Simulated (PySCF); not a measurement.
**C2H3FO (acetyl fluoride): SCS-MP2/aug-cc-pVDZ**

Aim: the energy change on altering one bond length of C2H3FO (acetyl fluoride) at SCS-MP2/aug-cc-pVDZ, from 2 runs. 

The calculation is run with PySCF 2.14.0.

2 further runs of the same task are left out: 2 set aside as unsound or not needed. Runs told in other sessions of the task aren't counted.

## Step 1: The structure to begin with

C2H3FO has 7 atoms, charge 0, and is taken as a singlet. As SMILES, `CC(=O)F`. The shape is that of a GFN2-xTB optimisation.

Bond lengths: C1–C2 1.485 Å, C2–O3 1.178 Å, C2–F4 1.369 Å, C1–H5 1.085 Å, C1–H6 1.089 Å, C1–H7 1.089 Å. Angles: C1–C2–O3 130.8°, C1–C2–F4 110.2°, O3–C2–F4 119.0°, C2–C1–H5 110.1°, C2–C1–H6 109.3°, C2–C1–H7 109.1°, H5–C1–H6 110.5°, H5–C1–H7 110.2°, H6–C1–H7 107.7°.

## Step 2: The energy at SCS-MP2/aug-cc-pVDZ

The input, calc.py:

```python
from pyscf import gto, scf, mp

mol = gto.M(
    atom=[
    ('C', (0.487480, 0.014070, 0.446580)),
    ('C', (-0.696460, -0.034420, -0.448050)),
    ('O', (-1.843570, -0.137060, -0.201820)),
    ('F', (-0.304710, 0.066810, -1.755740)),
    ('H', (0.179210, -0.110540, 1.479800)),
    ('H', (1.186800, -0.769790, 0.161010)),
    ('H', (0.991240, 0.970930, 0.318210)),
],
    verbose=4,
    basis='aug-cc-pvdz',
    max_memory=1860,
)

mf = scf.RHF(mol)
mf.conv_tol = 1e-10
mf.kernel()
if not mf.converged:
    mf = mf.newton().run(mf.mo_coeff, mf.mo_occ)

pt = mp.MP2(mf, frozen=4).run()
e_final = mf.e_tot + 1.2 * pt.e_corr_os + pt.e_corr_ss / 3
print('E = %.10f Eh' % e_final)
```

Run with:

```
$ OMP_NUM_THREADS=1 python calc.py
```

What it wrote:

```text
PySCF version 2.14.0

[INPUT] num. atoms = 7
[INPUT] num. electrons = 32
[INPUT] charge = 0
[INPUT] spin (= nelec alpha-beta = 2S) = 0
[INPUT] symmetry False subgroup None
[INPUT] Mole.unit = angstrom
[INPUT] Symbol           X                Y                Z      unit          X                Y                Z       unit  Magmom
[INPUT]  1 C      0.487480000000   0.014070000000   0.446580000000 AA    0.921203691203   0.026588446573   0.843913892708 Bohr   0.0
[INPUT]  2 C     -0.696460000000  -0.034420000000  -0.448050000000 AA   -1.316118656715  -0.065044373208  -0.846691790111 Bohr   0.0
[INPUT]  3 O     -1.843570000000  -0.137060000000  -0.201820000000 AA   -3.483842391464  -0.259005862633  -0.381384526460 Bohr   0.0
[INPUT]  4 F     -0.304710000000   0.066810000000  -1.755740000000 AA   -0.575818447416   0.126252602382  -3.317867745944 Bohr   0.0
[INPUT]  5 H      0.179210000000  -0.110540000000   1.479800000000 AA    0.338657818783  -0.208890325809   2.796416719131 Bohr   0.0
[INPUT]  6 H      1.186800000000  -0.769790000000   0.161010000000 AA    2.242726964634  -1.454692273429   0.304264803316 Bohr   0.0
[INPUT]  7 H      0.991240000000   0.970930000000   0.318210000000 AA    1.873172123714   1.834791786124   0.601329750098 Bohr   0.0

nuclear repulsion = 118.936869566963
number of shells = 47
number of NR pGTOs = 173
number of NR cGTOs = 119
basis = aug-cc-pvdz
ecp = {}

******** <class 'pyscf.scf.hf.RHF'> ********
method = RHF
initial guess = minao
damping factor = 0
level_shift factor = 0
DIIS = <class 'pyscf.scf.diis.CDIIS'>
diis_start_cycle = 1
diis_space = 8
diis_damp = 0
SCF conv_tol = 1e-10
SCF conv_tol_grad = None
SCF max_cycles = 50
direct_scf = True
direct_scf_tol = 1e-13
Set gradient conv threshold to 1e-05
Initial guess from minao.
init E= -252.426718430691
  HOMO = -0.402011390243247  LUMO = 0.0296824158768105  gap/eV = 11.74699
cycle= 1 E= -251.683084803348  delta_E= 0.744  |g|= 0.82  |ddm|= 3.12
  HOMO = -0.428621062260293  LUMO = 0.019980588648858  gap/eV = 12.20707
cycle= 2 E= -251.763509049464  delta_E= -0.0804  |g|= 0.619  |ddm|= 1.16
  HOMO = -0.496913989998691  LUMO = 0.0278465334974705  gap/eV = 14.27946
cycle= 3 E= -251.830797252249  delta_E= -0.0673  |g|= 0.0637  |ddm|= 0.55
  HOMO = -0.482835431168795  LUMO = 0.0294108724976558  gap/eV = 13.93893
cycle= 4 E= -251.832323604605  delta_E= -0.00153  |g|= 0.032  |ddm|= 0.0965
  HOMO = -0.490482435369654  LUMO = 0.0298159853445732  gap/eV = 14.15804
cycle= 5 E= -251.832649184447  delta_E= -0.000326  |g|= 0.0102  |ddm|= 0.0388
  HOMO = -0.49233454983508  LUMO = 0.0298388192002212  gap/eV = 14.20906
cycle= 6 E= -251.832715861797  delta_E= -6.67e-05  |g|= 0.00485  |ddm|= 0.019
  HOMO = -0.49271485668467  LUMO = 0.0298812873600092  gap/eV = 14.22057
cycle= 7 E= -251.832732845071  delta_E= -1.7e-05  |g|= 0.00133  |ddm|= 0.0127
  HOMO = -0.493200576667798  LUMO = 0.029920678085527  gap/eV = 14.23485
cycle= 8 E= -251.832734038321  delta_E= -1.19e-06  |g|= 0.000298  |ddm|= 0.00327
  HOMO = -0.493223959370806  LUMO = 0.029925148073116  gap/eV = 14.23561
cycle= 9 E= -251.832734093478  delta_E= -5.52e-08  |g|= 5.59e-05  |ddm|= 0.000804
  HOMO = -0.49322956994306  LUMO = 0.0299259529551019  gap/eV = 14.23579
cycle= 10 E= -251.832734095427  delta_E= -1.95e-09  |g|= 1.52e-05  |ddm|= 0.000132
  HOMO = -0.493231069924897  LUMO = 0.0299257418169177  gap/eV = 14.23582
cycle= 11 E= -251.832734095537  delta_E= -1.1e-10  |g|= 5.08e-06  |ddm|= 2.91e-05
  HOMO = -0.493231650340745  LUMO = 0.0299258053471956  gap/eV = 14.23584
cycle= 12 E= -251.832734095549  delta_E= -1.17e-11  |g|= 2.22e-06  |ddm|= 1.12e-05
  HOMO = -0.49323140022905  LUMO = 0.0299257638727486  gap/eV = 14.23583
Extra cycle  E= -251.832734095549  delta_E= 2.27e-13  |g|= 1.4e-06  |ddm|= 3.56e-06
converged SCF energy = -251.832734095549

******** <class 'pyscf.mp.mp2.RMP2'> ********
nocc = 12, nmo = 115
frozen orbitals 4
E(RMP2) = -252.507620039341  E_corr = -0.674885943791686
E(SCS-RMP2) = -252.48871073877  E_corr = -0.655976643220933
E_corr(same-spin) = -0.177561333841258
E_corr(oppo-spin) = -0.497324609950428
E = -252.4887107388 Eh
```

Wall time 4.8 s (1 thread of Arm Neoverse V1, shared host); peak memory 0.38 GiB.

## Step 3: The distorted shape

The input, input.py:

```python
from pyscf import gto, scf, mp

mol = gto.M(
    atom='''
C      0.277665     0.249249     0.532259
C     -0.906275     0.200759    -0.362371
O     -2.053385     0.098119    -0.116141
F     -0.514525     0.301989    -1.670061
H     -0.030605     0.124639     1.565479
H      1.186800    -0.769790     0.161010
H      0.781425     1.206109     0.403889
''',
    charge=0,
    basis='aug-cc-pvdz',
    spin=0,
    max_memory=1860,
    verbose=4,
)

mf = scf.RHF(mol)
mf.conv_tol = 1e-10
mf.kernel()
if not mf.converged:
    mf = mf.newton().run(mf.mo_coeff, mf.mo_occ)

pt = mp.MP2(mf, frozen=4).run()
e_tot = mf.e_tot + 1.2 * pt.e_corr_os + pt.e_corr_ss / 3
print('E(%s) = %.9f' % ('SCS-MP2', e_tot))
```

Run with:

```
$ OMP_NUM_THREADS=1 python input.py
```

What it wrote:

```text
PySCF version 2.14.0

[INPUT] num. atoms = 7
[INPUT] num. electrons = 32
[INPUT] charge = 0
[INPUT] spin (= nelec alpha-beta = 2S) = 0
[INPUT] symmetry False subgroup None
[INPUT] Mole.unit = angstrom
[INPUT] Symbol           X                Y                Z      unit          X                Y                Z       unit  Magmom
[INPUT]  1 C      0.277665000000   0.249249000000   0.532259000000 AA    0.524710804377   0.471012346822   1.005823737335 Bohr   0.0
[INPUT]  2 C     -0.906275000000   0.200759000000  -0.362371000000 AA   -1.712611543540   0.379379527042  -0.684781945485 Bohr   0.0
[INPUT]  3 O     -2.053385000000   0.098119000000  -0.116141000000 AA   -3.880335278290   0.185418037616  -0.219474681833 Bohr   0.0
[INPUT]  4 F     -0.514525000000   0.301989000000  -1.670061000000 AA   -0.972311334242   0.570676502631  -3.155957901317 Bohr   0.0
[INPUT]  5 H     -0.030605000000   0.124639000000   1.565479000000 AA   -0.057835068042   0.235533574440   2.958326563758 Bohr   0.0
[INPUT]  6 H      1.186800000000  -0.769790000000   0.161010000000 AA    2.242726964634  -1.454692273429   0.304264803316 Bohr   0.0
[INPUT]  7 H      0.781425000000   1.206109000000   0.403889000000 AA    1.476679236888   2.279215686373   0.763239594724 Bohr   0.0

nuclear repulsion = 117.818654909191
number of shells = 47
number of NR pGTOs = 173
number of NR cGTOs = 119
basis = aug-cc-pvdz
ecp = {}

******** <class 'pyscf.scf.hf.RHF'> ********
method = RHF
initial guess = minao
damping factor = 0
level_shift factor = 0
DIIS = <class 'pyscf.scf.diis.CDIIS'>
diis_start_cycle = 1
diis_space = 8
diis_damp = 0
SCF conv_tol = 1e-10
SCF conv_tol_grad = None
SCF max_cycles = 50
direct_scf = True
direct_scf_tol = 1e-13
Set gradient conv threshold to 1e-05
Initial guess from minao.
init E= -252.221056971481
  HOMO = -0.37766851005011  LUMO = 0.0181164758157362  gap/eV = 10.76986
cycle= 1 E= -251.637542388474  delta_E= 0.584  |g|= 0.826  |ddm|= 3.01
  HOMO = -0.427749247922993  LUMO = 0.0130456545310107  gap/eV = 11.99464
cycle= 2 E= -251.719162082051  delta_E= -0.0816  |g|= 0.628  |ddm|= 1.16
  HOMO = -0.491865382491538  LUMO = 0.0256014116777417  gap/eV = 14.08099
cycle= 3 E= -251.789351729844  delta_E= -0.0702  |g|= 0.0653  |ddm|= 0.557
  HOMO = -0.479444115973043  LUMO = 0.0280324907988989  gap/eV = 13.80914
cycle= 4 E= -251.791022864953  delta_E= -0.00167  |g|= 0.0328  |ddm|= 0.101
  HOMO = -0.486468794514953  LUMO = 0.0285596338856804  gap/eV = 14.01464
cycle= 5 E= -251.791369915109  delta_E= -0.000347  |g|= 0.0103  |ddm|= 0.0403
  HOMO = -0.487992860179745  LUMO = 0.0286136273030566  gap/eV = 14.05758
cycle= 6 E= -251.791439972051  delta_E= -7.01e-05  |g|= 0.00486  |ddm|= 0.0196
  HOMO = -0.488221317711325  LUMO = 0.028669595336166  gap/eV = 14.06532
cycle= 7 E= -251.791457163965  delta_E= -1.72e-05  |g|= 0.00139  |ddm|= 0.0125
  HOMO = -0.48862131734731  LUMO = 0.0287093816833206  gap/eV = 14.07729
cycle= 8 E= -251.791458473429  delta_E= -1.31e-06  |g|= 0.000324  |ddm|= 0.0034
  HOMO = -0.488628004316688  LUMO = 0.0287151426776173  gap/eV = 14.07762
cycle= 9 E= -251.791458538842  delta_E= -6.54e-08  |g|= 6.17e-05  |ddm|= 0.000875
  HOMO = -0.48863488313604  LUMO = 0.0287145420403814  gap/eV = 14.07779
cycle= 10 E= -251.791458541419  delta_E= -2.58e-09  |g|= 1.71e-05  |ddm|= 0.000151
  HOMO = -0.488635029243795  LUMO = 0.0287145988451298  gap/eV = 14.07780
cycle= 11 E= -251.791458541575  delta_E= -1.56e-10  |g|= 5.15e-06  |ddm|= 3.64e-05
  HOMO = -0.488635900640763  LUMO = 0.0287145178010269  gap/eV = 14.07782
cycle= 12 E= -251.791458541587  delta_E= -1.21e-11  |g|= 1.98e-06  |ddm|= 1.11e-05
  HOMO = -0.488635720663592  LUMO = 0.0287145131104856  gap/eV = 14.07782
Extra cycle  E= -251.791458541587  delta_E= 1.14e-13  |g|= 1.13e-06  |ddm|= 3.74e-06
converged SCF energy = -251.791458541587

******** <class 'pyscf.mp.mp2.RMP2'> ********
nocc = 12, nmo = 115
frozen orbitals 4
E(RMP2) = -252.471209821622  E_corr = -0.679751280035407
E(SCS-RMP2) = -252.45294690175  E_corr = -0.661488360163274
E_corr(same-spin) = -0.177938279860632
E_corr(oppo-spin) = -0.501813000174775
E(SCS-MP2) = -252.452946902
```

Run time: 4.8 s. Hardware: 1 thread of Arm Neoverse V1, shared host; peak memory 0.38 GiB.

## Step 4: Outcome

Level: SCS-MP2/aug-cc-pVDZ, 4 core orbitals frozen.

| quantity | value |
| --- | --- |
| first shape: total energy | -252.48871 Eh |
| first shape: dipole moment (Hartree–Fock density) | 3.38 D |
| first shape: HOMO energy (Hartree–Fock orbitals) | -13.42 eV |
| first shape: LUMO energy (Hartree–Fock orbitals) | 0.81 eV |
| first shape: HOMO–LUMO gap (Hartree–Fock orbitals) | 14.24 eV |
| first shape: correlation energy (4 core orbitals frozen) | -656.0 mEh |
| distorted shape: total energy | -252.45295 Eh |
| distorted shape: dipole moment (Hartree–Fock density) | 3.30 D |
| distorted shape: HOMO energy (Hartree–Fock orbitals) | -13.30 eV |
| distorted shape: LUMO energy (Hartree–Fock orbitals) | 0.78 eV |
| distorted shape: HOMO–LUMO gap (Hartree–Fock orbitals) | 14.08 eV |
| distorted shape: correlation energy (4 core orbitals frozen) | -661.5 mEh |
| energy change with the C1–H6 bond stretched from 1.089 to 1.415 Å | 0.973 eV |

With the C1–H6 bond stretched from 1.089 to 1.415 Å the energy rises by 0.97 eV (93.9 kJ/mol). The first shape isn't relaxed at this level, so the change isn't measured from a minimum. Mulliken charges (first shape) of the mean-field density run from -0.63 on F4 to +0.88 on C2; in a basis this large or diffuse they mean little.
